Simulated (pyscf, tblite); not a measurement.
# Routes from `[F][CH2][F]`

Candidate steps break at most two bonds and form at most two. Each was searched with GFN2-xTB (tblite) first. Optimised with ωB97X-D3(BJ)/def2-SVP in PySCF. Energies: ωB97M-D3(BJ)/def2-TZVP, kcal/mol, from the reactant's lowest minimum found, singlet surface; ΔG‡ with ideal gas, 1 atm, RRHO with modes under 100 cm⁻¹ raised to 100, one conformer, R ln 2 for chiral ones without a mode under 150 cm⁻¹.

```tsv
products	type	ΔE‡	ΔE	ΔG‡ 298 K	ΔG‡ 900 K	ν‡ (cm⁻¹)
:HC–F [singlet] + HF	1,1-elimination	83.0	+84.2	–	–	931i
F–C:–F [singlet] + H₂	1,1-elimination	98.8	+67.1	92.2	90.7	1456i
```

A dash marks a saddle under its separated products, where this table gives no free-energy barrier. Row 1: On the product side the descent ends in a bound adduct, 10.5 kcal/mol under the separated species and 8.7 kcal/mol under the saddle at ωB97X-D3(BJ)/def2-TZVP. 

Candidates for which no direct saddle was found, with how the search ended (this doesn't prove that none exists):
- F–F + CH₂: products over 85 kcal/mol up at GFN2-xTB; not searched further

Plain bond fissions and candidates not yet searched are not listed, and one of them may be faster. Each barrier is that of the saddle found; lower ones may exist. A restricted singlet here is unstable towards spin polarisation, as is usual where a triplet lies low; its energy is less safe.
